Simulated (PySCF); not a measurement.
# triplet PF3: levels of theory compared

Wanted: a comparison of 3 runs (UB2PLYP/STO-6G, UB3LYP/STO-6G, UPBE/STO-6G) of triplet PF3. Input form: a Python script.

The results are computed with PySCF 2.14.0.

### 1 The system as given

PF3: 4 atoms, total charge 0, spin state triplet. SMILES of the parent species: `FP(F)F`. The shape is that of a GFN2-xTB optimisation. That shape belongs to the parent species and isn't relaxed for this state.

Bond lengths: P1–F2 1.597 Å, P1–F3 1.598 Å, P1–F4 1.598 Å. Angles: F2–P1–F3 94.0°, F2–P1–F4 93.9°, F3–P1–F4 94.0°.

### 2 The energy at UB2PLYP/STO-6G (run 1)

Contents of job.py:

```python
from pyscf import gto, dft, mp

mol = gto.Mole()
mol.atom = [
    ('P', (-0.004630, 0.005090, 0.642290)),
    ('F', (1.349610, -0.029560, -0.203150)),
    ('F', (-0.648490, 1.180250, -0.228190)),
    ('F', (-0.696500, -1.155780, -0.210950)),
]
mol.spin = 2
mol.charge = 0
mol.basis = 'sto-6g'
mol.max_memory = 1860
mol.verbose = 3
mol.build()

mf = dft.UKS(mol, xc='0.53*HF + 0.47*B88, 0.73*LYP')
mf.conv_tol = 1e-10
mf.grids.level = 5
mf.kernel()
if not mf.converged:
    mf = mf.newton().run(mf.mo_coeff, mf.mo_occ)

pt = mp.MP2(mf, frozen=8).run()
e_tot = mf.e_tot + 0.27 * pt.e_corr
print('PT2 part  %.8f' % (0.27 * pt.e_corr))
print('Final energy', e_tot)
```

The run is started by

```sh
$ OMP_NUM_THREADS=1 python job.py
```

What it wrote:

```text
WARN: HOMO 0.103242132057464 >= LUMO -0.339992905567972

WARN: HOMO 0.0406794212326457 >= LUMO -0.0333216264671317

WARN: HOMO 0.0609307878270632 >= LUMO -0.0145338540501829

WARN: HOMO 0.0642858283388181 >= LUMO 0.000321973637537942

WARN: HOMO 0.062772865193422 >= LUMO 0.00301178995369644

WARN: HOMO 0.0622861988149271 >= LUMO 0.00276162832081567

WARN: HOMO 0.0620294391737761 >= LUMO 0.00300507157947527

WARN: HOMO 0.0614903905543798 >= LUMO 0.00339562929280218

WARN: HOMO 0.0612597651133481 >= LUMO 0.00334779350218756

WARN: HOMO 0.061132573894029 >= LUMO 0.0034273161916008

WARN: HOMO 0.0605543328359239 >= LUMO 0.00367357644798716

WARN: HOMO 0.0596461945365581 >= LUMO 0.00393576433999859

WARN: HOMO 0.0607117072774477 >= LUMO 0.00379305055329704

WARN: HOMO 0.0597401905110362 >= LUMO 0.00399798710773036

WARN: HOMO 0.0601687776106835 >= LUMO 0.00398080446336518

WARN: HOMO 0.0603704666006041 >= LUMO 0.00397504789898234

WARN: HOMO 0.0602036533974561 >= LUMO 0.00399463490532276

WARN: HOMO 0.0604716131578072 >= LUMO 0.00395118832245217

WARN: HOMO 0.0602353846717347 >= LUMO 0.00398516174390984

WARN: HOMO 0.0602695202237596 >= LUMO 0.00398053025817979

WARN: HOMO 0.0602675948552719 >= LUMO 0.00398068283525965

WARN: HOMO 0.0602707524515906 >= LUMO 0.00398029700745722

WARN: HOMO 0.0602704588902758 >= LUMO 0.00398044998165537

converged SCF energy = -637.294022467478  <S^2> = 2.0086009  2S+1 = 3.0057285
E(UMP2) = -637.411976198682  E_corr = -0.117953731203599
E(SCS-UMP2) = -637.408442856846  E_corr = -0.114420389367177
PT2 part  -0.03184751
Final energy -637.3258699749035
```

Run time: 13 s. Hardware: 1 thread of Arm Neoverse V1, shared host; peak memory 0.23 GiB.

### 3 A single-point energy at UB3LYP/STO-6G (run 2)

Contents of input.py:

```python
from pyscf import gto, dft

mol = gto.Mole()
mol.atom = [
    ('P', (-0.004630, 0.005090, 0.642290)),
    ('F', (1.349610, -0.029560, -0.203150)),
    ('F', (-0.648490, 1.180250, -0.228190)),
    ('F', (-0.696500, -1.155780, -0.210950)),
]
mol.max_memory = 1860
mol.charge = 0
mol.spin = 2
mol.verbose = 3
mol.basis = 'sto-6g'
mol.build()

mf = dft.UKS(mol, xc='b3lyp')
mf.conv_tol = 1e-10
mf.grids.level = 5
mf.kernel()
if not mf.converged:
    mf = mf.newton().run(mf.mo_coeff, mf.mo_occ)

energy = mf.e_tot
print('Final energy', energy)
```

The run is started by

```sh
$ OMP_NUM_THREADS=1 python input.py
```

What it wrote:

```text
WARN: HOMO 0.05429858800551 >= LUMO -0.328644187985148

WARN: HOMO 0.117302666824804 >= LUMO -0.0149895402068376

WARN: HOMO 0.12199913670347 >= LUMO -0.0597435715602891

WARN: HOMO 0.13228211199275 >= LUMO -0.0548744442159051

WARN: HOMO 0.129659138177615 >= LUMO -0.0529050210605242

WARN: HOMO 0.12927455330517 >= LUMO -0.0526894010833515

WARN: HOMO 0.129602846387522 >= LUMO -0.0520728134884081

WARN: HOMO 0.129552589453547 >= LUMO -0.0520857243687363

WARN: HOMO 0.129526931656801 >= LUMO -0.0520894159912106

WARN: HOMO 0.129524021286907 >= LUMO -0.0520880382770595

WARN: HOMO 0.129509185017323 >= LUMO -0.0520845176044692

WARN: HOMO 0.129250394376919 >= LUMO -0.0520446458409724

WARN: HOMO 0.129421705996194 >= LUMO -0.0520689045658994

WARN: HOMO 0.127578603979359 >= LUMO -0.0518510662133503

WARN: HOMO 0.128484955984254 >= LUMO -0.0519528573053317

WARN: HOMO 0.129264022691982 >= LUMO -0.052036325895132

WARN: HOMO 0.128825871594128 >= LUMO -0.0519821106528606

WARN: HOMO 0.129549893057494 >= LUMO -0.0520541194861594

WARN: HOMO 0.129404506390099 >= LUMO -0.052039264518249

WARN: HOMO 0.129247094935029 >= LUMO -0.0520233181888785

WARN: HOMO 0.129366110123206 >= LUMO -0.0520351459935971

WARN: HOMO 0.129375436954428 >= LUMO -0.0520360691673236

WARN: HOMO 0.129380442896757 >= LUMO -0.0520365686568345

WARN: HOMO 0.129380097473058 >= LUMO -0.0520364954663337

converged SCF energy = -637.800768416601  <S^2> = 2.0033448  2S+1 = 3.002229
Final energy -637.8007684166012
```

Wall time 14 s (1 thread of Arm Neoverse V1, shared host); peak memory 0.23 GiB.

### 4 The energy at UPBE/STO-6G (run 3)

Contents of input.py:

```python
from pyscf import gto, dft

mol = gto.M(
    atom='P -0.004630 0.005090 0.642290; F 1.349610 -0.029560 -0.203150; F -0.648490 1.180250 -0.228190; F -0.696500 -1.155780 -0.210950',
    spin=2,
    max_memory=1860,
    basis='sto-6g',
    verbose=4,
)

mf = dft.UKS(mol, xc='pbe')
mf.conv_tol = 1e-10
mf.grids.level = 5
mf.kernel()
if not mf.converged:
    mf = mf.newton().run(mf.mo_coeff, mf.mo_occ)

energy = mf.e_tot
print('E(%s) = %.9f' % ('PBE', energy))
```

The run is started by

```sh
$ OMP_NUM_THREADS=1 python input.py
```

What it wrote:

```text
PySCF version 2.14.0

[INPUT] num. atoms = 4
[INPUT] num. electrons = 42
[INPUT] charge = 0
[INPUT] spin (= nelec alpha-beta = 2S) = 2
[INPUT] symmetry False subgroup None
[INPUT] Mole.unit = angstrom
[INPUT] Symbol           X                Y                Z      unit          X                Y                Z       unit  Magmom
[INPUT]  1 P     -0.004630000000   0.005090000000   0.642290000000 AA   -0.008749431957   0.009618705974   1.213752192547 Bohr   0.0
[INPUT]  2 F      1.349610000000  -0.029560000000  -0.203150000000 AA    2.550393274974  -0.055860304242  -0.383897862205 Bohr   0.0
[INPUT]  3 F     -0.648490000000   1.180250000000  -0.228190000000 AA   -1.225468494519   2.230349258518  -0.431216604365 Bohr   0.0
[INPUT]  4 F     -0.696500000000  -1.155780000000  -0.210950000000 AA   -1.316194245760  -2.184107660250  -0.398637725977 Bohr   0.0

nuclear repulsion = 189.190298308544
number of shells = 14
number of NR pGTOs = 144
number of NR cGTOs = 24
basis = sto-6g
ecp = {}

[... 45 lines left out ...]
[... the frontier-level lines of each cycle are left out ...]
[... 17 lines left out ...]
[... 17 lines left out ...]
[... 17 lines left out ...]
[... 17 lines left out ...]
[... 17 lines left out ...]
[... 17 lines left out ...]
[... 5 lines left out ...]

cycle= 21 E= -637.37733632518  delta_E= -5.77e-09  |g|= 1.95e-05  |ddm|= 0.00158


cycle= 22 E= -637.377336324749  delta_E= 4.31e-10  |g|= 2.79e-05  |ddm|= 0.000148


cycle= 23 E= -637.377336325629  delta_E= -8.8e-10  |g|= 8.26e-07  |ddm|= 0.00051


cycle= 24 E= -637.37733632563  delta_E= -9.09e-13  |g|= 4.26e-07  |ddm|= 3.31e-05


Extra cycle  E= -637.377336325537  delta_E= 9.32e-11  |g|= 9.28e-06  |ddm|= 0.000185
converged SCF energy = -637.377336325537  <S^2> = 2.000973  2S+1 = 3.0006486
E(PBE) = -637.377336326
```

Wall time 14 s (1 thread of Arm Neoverse V1, shared host); peak memory 0.23 GiB.

### 5 All runs side by side

```
run           level  frozen core orbitals  energy (Eh)  dipole moment (D)   ⟨S²⟩  wall time
  1  UB2PLYP/STO-6G                     8  -637.325870               1.46  2.009       13 s
  2   UB3LYP/STO-6G                     –  -637.800768               1.02  2.003       14 s
  3     UPBE/STO-6G                     –  -637.377336               0.70  2.001       14 s
```

### 6 Outcome

| quantity | value |
| --- | --- |
| run 3: total energy | -637.37734 Eh |
| run 3: dipole moment | 0.70 D |
| run 3: ⟨S²⟩ | 2.001 |

The dipole moment runs from 0.70 D (UPBE/STO-6G) to 1.46 D (UB2PLYP/STO-6G). A double hybrid's value is that of its SCF part. Totals of different functionals can't be ranked against each other. In runs 1, 2, 3 the basis is minimal, so dipoles, gaps and forces are rough. All runs together took 41 s, the longest 14 s.
